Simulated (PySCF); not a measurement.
Spectra and structures to be paired. Method: TDDFT PBE0/def2-SVPD, vertical, gas phase, core orbitals frozen in the response in PySCF. Geometries: PBE0-D3(BJ)/def2-SVP; one conformer of each isolated species. Triplets are in the Tamm–Dancoff approximation. Ions are computed without counter-ions or solvent.

A. `O1[C+](C)OCC1`
B. `FC(F)=CCl`
C. `c1ccc(o1)C`

Lowest singlet levels (six at most, fewer where fewer were computed) with oscillator strengths:

1. 200 nm (f 0.001); 182 nm (f 0.001); 172 nm (f 0.314); 161 nm (f 0.000); 159 nm (f 0.000); 154 nm (f 0.008); T1 4.30 eV
2. 204 nm (f 0.002); 202 nm (f 0.232); 186 nm (f 0.008); 183 nm (f 0.008); 175 nm (f 0.011); 165 nm (f 0.007); T1 3.94 eV
3. 181 nm (f 0.049); 153 nm (f 0.001); 152 nm (f 0.005); 145 nm (f 0.000); 144 nm (f 0.002); 143 nm (f 0.328); T1 5.62 eV

Problem. Which spectrum belongs to which structure?

Solution. 1 = B, 2 = C, 3 = A.
- A: S1 at 6.87 eV, HOMO→LUMO (98%); Löwdin shares by element: HOMO oxygen 42%, carbon 28% or more (atoms not listed hold the other 30%); LUMO carbon 51% or more, oxygen 38%; HOMO -14.65 and LUMO -6.66 eV.
- B: S1 at 6.21 eV, HOMO→LUMO+1 (95%); Löwdin shares by element: HOMO carbon 52%, chlorine 30%, fluorine 9% or more; LUMO carbon 65%, chlorine 11%, fluorine 10% or more; HOMO -7.55 and LUMO -0.06 eV; point group Cs, 2 of its 6 listed states under f = 0.0005.
- C: S1 at 6.08 eV, HOMO→LUMO+1 (97%); Löwdin shares by element: HOMO carbon 80% or more (atoms not listed hold the other 20%); LUMO carbon 54% or more, oxygen 17% (atoms not listed hold the other 29%); HOMO -6.34 and LUMO 0.35 eV; point group Cs.
B and C have S1 within 0.13 eV of each other; their strongest listed levels stand at 7.20 eV (f 0.314) and 6.13 eV (f 0.232).

Cost: 3 timed runs behind this (TDDFT PBE0/def2-SVPD; inputs of 6 to 13 atoms) needed 12 to 81 s of wall time each, on one thread of Arm Neoverse V1 (where recorded). Some hosts were shared with other jobs, which can slow a run.
